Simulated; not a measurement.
Born–Oppenheimer molecular dynamics of H2S + H4N (8 atoms, charge 1, multiplicity 1). It goes on from the last frame of an earlier run, with new velocities.

These are results of RKS B3LYP-D4/def2-SVP, not measurements.

```yaml
ensemble: NVT, Nosé–Hoover chain
time_step: 2 fs
steps_asked: 40
set_temperature: 200 K
thermostat: time constant 50 fs, chain length 1
seed: 408041
```

Frames 4 fs apart, positions in Å, forces in eV/Å.

Velocities at 0 fs (Å/ps):

```
N 0.93 0.31 0.61
H 3.01 7.59 -11.51
H 4.04 10.42 5.12
H 3.54 -13.49 -6.22
H -9.06 -15.92 -3.44
S -2.10 -0.27 0.09
H 35.33 0.97 9.99
H 17.04 14.54 -5.18
```

```xyz
8
Properties=species:S:1:pos:R:3:forces:R:3 time_fs=0 energy_less_start_eV=0.000 T=200
N -0.187 -0.297 -1.443 -0.64 1.21 0.97
H 0.628 -0.788 -1.798 0.60 -0.17 -0.34
H -0.467 0.487 -2.132 0.31 -1.36 1.28
H 0.072 0.077 -0.427 -0.50 -0.39 -1.27
H -0.931 -1.022 -1.312 0.21 0.71 -0.28
S 0.719 0.177 1.901 -0.12 0.15 0.06
H -0.259 -0.100 2.796 -0.10 -0.36 -0.19
H 0.584 1.475 2.246 0.23 0.22 -0.23
8
Properties=species:S:1:pos:R:3:forces:R:3 time_fs=4 energy_less_start_eV=-0.016 T=220
N -0.186 -0.295 -1.438 1.02 -2.67 -0.65
H 0.659 -0.759 -1.856 -0.58 0.28 0.33
H -0.440 0.452 -2.036 -0.74 1.44 -0.97
H 0.058 0.010 -0.509 0.29 0.67 1.73
H -0.928 -1.011 -1.350 -0.02 0.28 -0.18
S 0.712 0.177 1.901 0.66 0.94 -0.54
H -0.155 -0.128 2.852 -0.67 -0.26 0.49
H 0.667 1.525 2.205 0.04 -0.67 -0.21
8
Properties=species:S:1:pos:R:3:forces:R:3 time_fs=8 energy_less_start_eV=-0.033 T=224
N -0.176 -0.309 -1.437 -0.72 2.17 0.57
H 0.637 -0.707 -1.883 0.71 -0.47 -0.31
H -0.488 0.536 -2.007 0.38 -1.00 0.74
H 0.062 0.008 -0.425 -0.29 -0.44 -0.71
H -0.949 -0.979 -1.414 -0.12 -0.28 0.04
S 0.707 0.181 1.898 -0.27 -0.91 0.25
H -0.132 -0.188 2.955 0.49 0.52 -0.88
H 0.756 1.495 2.137 -0.18 0.40 0.29
8
Properties=species:S:1:pos:R:3:forces:R:3 time_fs=12 energy_less_start_eV=-0.032 T=211
N -0.170 -0.307 -1.432 -0.36 -0.75 0.52
H 0.672 -0.699 -1.928 -0.72 0.30 0.55
H -0.499 0.530 -1.911 0.08 0.45 -0.30
H 0.036 -0.043 -0.404 -0.08 -0.46 -0.61
H -0.984 -0.985 -1.469 1.04 0.46 0.16
S 0.701 0.181 1.897 0.53 -0.37 -0.78
H -0.055 -0.178 2.951 -0.25 0.32 0.11
H 0.820 1.508 2.108 -0.25 0.05 0.34
8
Properties=species:S:1:pos:R:3:forces:R:3 time_fs=16 energy_less_start_eV=-0.015 T=204
N -0.168 -0.309 -1.423 -0.48 1.40 -0.83
H 0.639 -0.665 -1.914 0.84 -0.21 -0.32
H -0.496 0.581 -1.848 0.30 -0.26 0.08
H 0.007 -0.153 -0.434 0.44 0.21 1.45
H -0.915 -0.964 -1.507 -1.13 -1.11 -0.13
S 0.697 0.180 1.891 0.83 0.53 -0.94
H -0.015 -0.120 2.965 -0.57 0.03 0.61
H 0.845 1.527 2.128 -0.23 -0.60 0.08
8
Properties=species:S:1:pos:R:3:forces:R:3 time_fs=20 energy_less_start_eV=0.026 T=164
N -0.170 -0.304 -1.418 -0.33 -1.15 0.99
H 0.686 -0.644 -1.921 -0.58 0.36 0.42
H -0.464 0.625 -1.793 0.09 -0.58 0.23
H 0.026 -0.242 -0.326 -0.25 0.22 -1.44
H -0.939 -1.042 -1.553 1.01 1.25 0.07
S 0.698 0.180 1.882 -0.39 -0.75 0.81
H -0.047 -0.055 3.045 0.41 0.09 -1.07
H 0.838 1.476 2.162 0.02 0.56 -0.03
8
Properties=species:S:1:pos:R:3:forces:R:3 time_fs=24 energy_less_start_eV=-0.021 T=200
N -0.175 -0.309 -1.403 1.72 0.52 0.11
H 0.685 -0.586 -1.888 0.22 -0.05 -0.09
H -0.427 0.624 -1.716 -0.41 0.49 -0.17
H 0.018 -0.297 -0.388 0.00 0.26 0.79
H -0.867 -0.987 -1.598 -1.58 -1.13 -0.45
S 0.696 0.178 1.876 0.28 0.22 0.10
H -0.035 0.018 2.992 -0.33 -0.36 0.04
H 0.832 1.489 2.190 0.11 0.05 -0.33
8
Properties=species:S:1:pos:R:3:forces:R:3 time_fs=28 energy_less_start_eV=-0.034 T=218
N -0.169 -0.313 -1.387 -0.87 0.20 -0.56
H 0.716 -0.533 -1.870 -0.09 -0.11 0.00
H -0.443 0.670 -1.658 0.09 -0.97 0.21
H 0.004 -0.316 -0.347 -0.22 0.02 0.04
H -0.929 -1.006 -1.682 1.04 0.98 0.50
S 0.697 0.176 1.871 0.64 0.74 -0.22
H -0.072 0.040 2.943 -0.62 -0.38 0.44
H 0.842 1.512 2.170 0.04 -0.47 -0.41
8
Properties=species:S:1:pos:R:3:forces:R:3 time_fs=32 energy_less_start_eV=-0.006 T=200
N -0.169 -0.315 -1.377 1.75 0.04 1.81
H 0.743 -0.501 -1.857 -0.66 0.01 0.36
H -0.459 0.624 -1.582 -0.24 1.12 -0.39
H -0.034 -0.330 -0.272 -0.18 -0.09 -1.36
H -0.890 -0.929 -1.710 -0.67 -0.94 -0.18
S 0.699 0.178 1.865 -0.58 -0.81 0.76
H -0.186 0.009 2.939 0.60 0.11 -0.99
H 0.859 1.482 2.092 -0.01 0.55 -0.01
8
Properties=species:S:1:pos:R:3:forces:R:3 time_fs=36 energy_less_start_eV=-0.017 T=217
N -0.159 -0.314 -1.351 -2.45 1.30 -2.18
H 0.721 -0.475 -1.815 0.90 -0.21 -0.31
H -0.490 0.673 -1.550 0.51 -0.95 0.02
H -0.095 -0.359 -0.353 0.37 -0.31 2.13
H -0.903 -0.945 -1.746 0.68 0.25 0.47
S 0.700 0.176 1.861 0.45 -0.21 -0.44
H -0.231 -0.009 2.812 -0.22 0.23 0.16
H 0.872 1.514 2.010 -0.25 -0.11 0.15
8
Properties=species:S:1:pos:R:3:forces:R:3 time_fs=40 energy_less_start_eV=-0.043 T=243
N -0.167 -0.302 -1.340 1.31 -1.52 1.01
H 0.781 -0.471 -1.794 -1.15 0.19 0.68
H -0.465 0.636 -1.524 -0.32 1.18 -0.28
H -0.109 -0.422 -0.243 0.26 0.43 -1.22
H -0.855 -0.956 -1.733 -0.03 -0.09 -0.06
S 0.703 0.173 1.856 0.80 0.04 -0.68
H -0.309 0.007 2.702 -0.52 0.25 0.44
H 0.849 1.535 1.949 -0.36 -0.47 0.11
8
Properties=species:S:1:pos:R:3:forces:R:3 time_fs=44 energy_less_start_eV=-0.069 T=273
N -0.167 -0.299 -1.320 -1.53 0.78 0.95
H 0.736 -0.451 -1.702 1.62 -0.22 -0.75
H -0.463 0.692 -1.526 0.14 -1.00 0.19
H -0.084 -0.430 -0.260 -0.03 0.45 -0.31
H -0.815 -0.986 -1.730 -0.14 0.14 -0.01
S 0.708 0.170 1.848 -0.91 -0.91 0.57
H -0.445 0.060 2.646 0.98 0.22 -0.68
H 0.776 1.501 1.905 -0.12 0.54 0.04
```

Of the whole run (80 fs, mean temperature of the second half 239 K): The conserved energy stayed within 3.8 meV per atom of its start (net change -1.9 meV per atom), so there is no drift, though single steps change it by up to 37 meV in the whole system, a sign of fast motions only just resolved. The mean temperature of the second half is 19 % above the set value. A step of 2 fs is long for free X–H stretches (periods near 10 fs) and can bias their spread and the temperature. A run of 0.08 ps of so small a system gives no equilibrium averages.

The run took 66 s on 1 thread of Arm Neoverse N1 (shared host), peak memory 0.097 GiB.
